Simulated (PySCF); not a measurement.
Gas-phase reaction: 2 CH3SiCl3 + 2 C4H10 (n-butane) ⇌ 2 (CH3)2SiCl2 + 2 CH3Cl + C4H8 (1-butene)

Energies from PySCF (xtb for GFN2), thermal terms from the rigid-rotor harmonic-oscillator model, ideal gas at 1 bar. † marks an energy on the PBE0/def2-TZVP geometry and frequencies; other levels use their own. MP2 freezes the core. All species are closed-shell singlets. MP2 isn't extrapolated to the basis-set limit.

```csv
level,"ΔH°(298 K), kJ"
GFN2-xTB,371
MP2/def2-SVP†,347
MP2/def2-TZVPP†,…
PBE/def2-SVP,315
PBE0/def2-TZVP,302
r2SCAN/def2-TZVP†,…
ωB97X-V/def2-TZVP†,…
```

Task: Fill in the missing entries.

Result: 
- MP2/def2-TZVPP†, ΔH°(298 K), kJ: 314
- r2SCAN/def2-TZVP†, ΔH°(298 K), kJ: 301
- ωB97X-V/def2-TZVP†, ΔH°(298 K), kJ: 306
